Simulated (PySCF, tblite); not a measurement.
# C₃H₃NS: changes of charge, part 2 of 2

tblite 0.8.0 and PySCF 2.14.0. Atoms count from 0.

## 13. Single point (C3H3NS+ (doublet), [CH]1C=[S+]C=N1): wB97X-D3(BJ)/ma-def2-TZVP

Geometry: PBE0-D3(BJ)/ma-def2-SVP.

What the job is given:

```
{"job": {"kind": "sp", "xc": "wB97X", "basis": "ma-def2-TZVP", "d3": "d3bj", "grid": 2}, "charge": 1, "multiplicity": 2}
C     -0.580043    -0.734153     0.335576
C     -0.938350     0.652508     0.110248
S      0.362468     1.523253    -0.452495
C      1.336690     0.014234    -0.365650
N      0.685250    -1.033029     0.058714
H     -1.279909    -1.492147     0.702873
H     -1.923886     1.098911     0.278074
H      2.393957     0.019145    -0.656661
```

What it wrote:

```text
final grid: 72480 points
cycle   1  E = -568.8500637251  dE = -2.058e-02  |g| = 1.824e-01  |ddm| = 3.211e-01
cycle   2  E = -568.8540981176  dE = -4.034e-03  |g| = 1.588e-01  |ddm| = 2.098e-01
cycle   3  E = -568.8660039229  dE = -1.191e-02  |g| = 1.792e-02  |ddm| = 1.048e-01
cycle   4  E = -568.8662169857  dE = -2.131e-04  |g| = 7.393e-03  |ddm| = 1.532e-02
cycle   5  E = -568.8663191756  dE = -1.022e-04  |g| = 4.336e-03  |ddm| = 1.087e-02
cycle   6  E = -568.8663734577  dE = -5.428e-05  |g| = 2.288e-03  |ddm| = 8.790e-03
cycle   7  E = -568.8663969868  dE = -2.353e-05  |g| = 1.078e-03  |ddm| = 7.209e-03
cycle   8  E = -568.8664025971  dE = -5.610e-06  |g| = 7.215e-04  |ddm| = 3.223e-03
cycle   9  E = -568.8664050308  dE = -2.434e-06  |g| = 4.967e-04  |ddm| = 1.964e-03
cycle  10  E = -568.8664065438  dE = -1.513e-06  |g| = 3.403e-04  |ddm| = 1.681e-03
cycle  11  E = -568.8664075166  dE = -9.729e-07  |g| = 1.882e-04  |ddm| = 1.954e-03
cycle  12  E = -568.8664076807  dE = -1.641e-07  |g| = 9.735e-05  |ddm| = 6.843e-04
cycle  13  E = -568.8664077310  dE = -5.027e-08  |g| = 4.787e-05  |ddm| = 4.941e-04
cycle  14  E = -568.8664077375  dE = -6.538e-09  |g| = 2.837e-05  |ddm| = 1.170e-04
converged SCF energy = -568.8664077375
```

Wall time 34 s (1 thread of Arm Neoverse N1, shared host); peak memory 0.74 GiB.

## 14. Single point (C3H3NS− (doublet)): wB97X-D3(BJ)/ma-def2-TZVP

Geometry: PBE0-D3(BJ)/ma-def2-SVP, that of another charge or spin state.

What the job is given:

```
{"job": {"kind": "sp", "xc": "wB97X", "basis": "ma-def2-TZVP", "d3": "d3bj", "grid": 2}, "charge": -1, "multiplicity": 2}
C     -0.630291    -0.739684     0.171381
C     -0.994337     0.558491    -0.066945
S      0.410647     1.511138    -0.324258
C      1.379409     0.095913    -0.092132
N      0.712215    -0.988778     0.154295
H     -1.329068    -1.554949     0.366854
H     -1.994430     0.987572    -0.102236
H      2.468623     0.148480    -0.156082
```

What it wrote:

```text
final grid: 72480 points
cycle   1  E = -569.1569551160  dE = -1.198e-02  |g| = 1.699e-01  |ddm| = 1.469e+00
cycle   2  E = -569.1593414775  dE = -2.386e-03  |g| = 1.627e-01  |ddm| = 1.355e+00
cycle   3  E = -569.1717104747  dE = -1.237e-02  |g| = 1.671e-02  |ddm| = 2.773e-01
cycle   4  E = -569.1719345296  dE = -2.241e-04  |g| = 8.363e-03  |ddm| = 1.244e-01
cycle   5  E = -569.1720880814  dE = -1.536e-04  |g| = 4.493e-03  |ddm| = 1.912e-01
cycle   6  E = -569.1721591578  dE = -7.108e-05  |g| = 2.085e-03  |ddm| = 1.670e-01
cycle   7  E = -569.1721760332  dE = -1.688e-05  |g| = 8.552e-04  |ddm| = 8.570e-02
cycle   8  E = -569.1721804945  dE = -4.461e-06  |g| = 5.271e-04  |ddm| = 4.353e-02
cycle   9  E = -569.1721820860  dE = -1.592e-06  |g| = 3.505e-04  |ddm| = 2.868e-02
cycle  10  E = -569.1721831232  dE = -1.037e-06  |g| = 2.205e-04  |ddm| = 3.168e-02
cycle  11  E = -569.1721841000  dE = -9.768e-07  |g| = 1.449e-04  |ddm| = 5.535e-02
cycle  12  E = -569.1721844164  dE = -3.165e-07  |g| = 1.234e-04  |ddm| = 2.866e-02
cycle  13  E = -569.1721847105  dE = -2.940e-07  |g| = 1.096e-04  |ddm| = 3.117e-02
cycle  14  E = -569.1721851738  dE = -4.634e-07  |g| = 9.303e-05  |ddm| = 5.666e-02
cycle  15  E = -569.1721858377  dE = -6.639e-07  |g| = 6.951e-05  |ddm| = 1.074e-01
cycle  16  E = -569.1721861573  dE = -3.196e-07  |g| = 4.789e-05  |ddm| = 8.127e-02
cycle  17  E = -569.1721862923  dE = -1.350e-07  |g| = 2.850e-05  |ddm| = 6.921e-02
cycle  18  E = -569.1721863131  dE = -2.083e-08  |g| = 1.828e-05  |ddm| = 2.055e-02
cycle  19  E = -569.1721863189  dE = -5.787e-09  |g| = 1.406e-05  |ddm| = 8.757e-03
converged SCF energy = -569.1721863189
```

Wall time 44 s (1 thread of Arm Neoverse N1, shared host); peak memory 0.74 GiB.

## 15. Changes of charge: wB97X-D3(BJ)/ma-def2-TZVP

This step combines the energies above: geometries from PBE0-D3(BJ)/ma-def2-SVP, zero-point and thermal terms from PBE0-D3(BJ)/ma-def2-SVP.

The job, as its differences from that of step 14:

```diff
@@ -1,2 +1,2 @@
-{"job": {"kind": "sp", "xc": "wB97X", "basis": "ma-def2-TZVP", "d3": "d3bj", "grid": 2}, "charge": -1, "multiplicity": 2}
+{"job": {"kind": "rx", "dirs": [1, -1], "geom": {"xc": "PBE0", "basis": "ma-def2-SVP", "d3": "d3bj", "grid": 1}, "hess": 1, "level": {"xc": "wB97X", "basis": "ma-def2-TZVP", "d3": "d3bj"}}, "charge": 0, "multiplicity": 1}
 C     -0.630291    -0.739684     0.171381
```

Output (the driver's rows laid out field by field):

```text
ionisation and electron attachment, wB97X-D3(BJ)/ma-def2-TZVP // PBE0-D3(BJ)/ma-def2-SVP

row 1
  change                  oxidation
  charge                  1
  multiplicity            2
  vertical_ev             9.5199
  vertical_s2             0.764
  formula                 C3H3NS
  smiles                  [CH]1C=[S+]C=N1
  kept                    yes
  pieces                  1
  point_group             Cs
  adiabatic_electronic_ev 9.3219
  adiabatic_ev            9.2701
  free_energy_ev          9.2466
  s2                      0.766
  bonds_moved             0 1 1.369 1.45; 2 3 1.731 1.798; 1 2 1.717 1.663; 0 4 1.366 1.329
  spin_on                 3 C 0.407; 0 C 0.37; 1 C 0.338; 4 N -0.111
  charge_moved            2 S 0.22; 0 C 0.176; 3 C 0.17; 1 C 0.155
  vertical_back_ev        9.0184
  relaxation_parent_ev    0.3034
  relaxation_ion_ev       0.198
  reorganisation_ev       0.5014

row 2
  change                  reduction
  charge                  -1
  multiplicity            2
  vertical_ev             -1.0012
  vertical_s2             0.767
  unbound                 yes
```

Run time: 13 min. Hardware: 1 thread of Arm Neoverse N1, shared host; peak memory 0.74 GiB.

Energy taken up on oxidation, or given off on reduction (eV; adiabatic with zero-point energy):

```tsv
change	product	vertical	adiabatic	free energy	reorganisation	⟨S²⟩
oxidation (multiplicity 2)	[CH]1C=[S+]C=N1	9.52	9.27	9.25	0.50	0.77
reduction (multiplicity 2)	–	-1.00	–	–	–	–
```

On oxidation to multiplicity 2 charge changes most on S2 (+0.22 e), C0 (+0.18 e), C3 (+0.17 e); the spin sits on C3 (0.41), C0 (0.37), C1 (0.34); the bond C0–C1 goes from 1.369 to 1.450 Å.

## 16. Results

This closing draws on all 2 parts.

| quantity | value |
| --- | --- |
| strongest single infrared mode (GFN2-xTB) | 1524 cm⁻¹, 121 km/mol |
| zero-point energy (GFN2-xTB) | 33.6 kcal/mol |
| point group | Cs |
| rotational constants (main isotopes) | 8.55, 5.51, 3.35 GHz |
| ionisation energy (wB97X-D3(BJ)/ma-def2-TZVP) | vertical 9.52 eV, adiabatic 9.27 eV |
| electron affinity (wB97X-D3(BJ)/ma-def2-TZVP) | vertical -1.00 eV (unbound: the value hangs on the basis) |

**Reading.** No mode is imaginary among the 18: a minimum at this level. The strongest single mode, at 1524 cm⁻¹, moves mainly N4 and C3. Unscaled tight-binding wavenumbers are off by several per cent, some by more. Its intensities can rank the bands wrongly. Relaxing lowered the energy by 0.040 eV in 2 steps; the close pair that moved most is C3–H7, from 1.071 to 1.092 Å (PBE0/ma-def2-SVP). At wB97X-D3(BJ)/ma-def2-TZVP, relaxation with the zero-point term after oxidation moves the energy taken up from 9.52 eV (vertical) to 9.27 eV (adiabatic, with zero-point energy).
